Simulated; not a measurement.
**Cost against result**

The pair of HCl (SMILES Cl, atoms 1–2) and C₃H₃N (SMILES C=CC#N, atoms 3–9), both closed shells, in one local arrangement (a lower one may exist), relaxed at PBE0-D4/def2-TZVP:

```tsv
atom	x (Å)	y (Å)	z (Å)
Cl1	-1.5689	-0.9647	-4.2030
H2	-1.0165	-0.6697	-3.0662
C3	0.1385	0.2988	2.0590
C4	0.8283	0.3464	0.9238
C5	0.2456	0.0251	-0.3333
N6	-0.2068	-0.2306	-1.3588
H7	-0.9054	0.0110	2.0780
H8	0.6114	0.5494	3.0000
H9	1.8738	0.6340	0.9003
```

Interaction energies are counterpoise-corrected; the time is that of the whole pair.

Computed with an electronic-structure code (basis: as named in each row); correlated methods freeze the cores. B3LYP uses VWN-RPA correlation. Extrapolation: Hartree–Fock as exp(−7.88 √X), correlation as X^−2.97.

Times are rough, for one single point on 4 threads of a shared host (Arm Neoverse V2).

The estimate by CCSD(T) at an estimated basis limit (MP2 extrapolated from triple and quadruple zeta, plus CCSD(T) − MP2 in triple zeta) is -5.52 kcal/mol.

```tsv
method	basis	time (s)	interaction energy (kcal/mol)	method less estimate
HF	STO-3G	under 1	-4.41	1.12
PBE-D4	STO-3G	under 1	-8.61	-3.08
SPW92	def2-SVP	under 1	-8.63	-3.11
B3LYP-D4	6-31G	under 1	-8.02	-2.50
PBE-D4	def2-SVP	under 1	-6.26	-0.73
PBE0-D4	def2-SVP	under 1	-6.18	-0.66
PBE-D4	def2-TZVPPD	2	-6.52	-1.00
revPBE-D4	def2-TZVPPD	2	-5.77	-0.25
BLYP-D4	def2-TZVPPD	2	-5.88	-0.36
wB97M-V	def2-SVP	3	-5.23	0.29
HSE06-D4	def2-TZVPPD	3	-6.26	-0.74
CCSD(T)	def2-SVP	3	-3.58	1.94
PBE0-D4	def2-TZVPPD	3	-6.27	-0.75
B3LYP-D4	def2-TZVPPD	3	-5.97	-0.45
r2SCAN-D4	def2-TZVPPD	4	-5.92	-0.40
B2PLYP	def2-TZVPPD	6	-5.36	0.16
wB97X-V	def2-TZVPPD	7	-5.61	-0.08
wB97M-V	def2-TZVPPD	8	-5.43	0.09
B97M-V	def2-TZVPPD	8	-5.76	-0.24
MP2	def2-QZVPPD	22	-6.07	-0.55
CCSD(T)	def2-TZVPPD	160	-5.09	0.43
```

No T1 diagnostic of these runs exceeds 0.014. The restricted Hartree–Fock reference is unstable towards an unrestricted one at one or more of these structures.
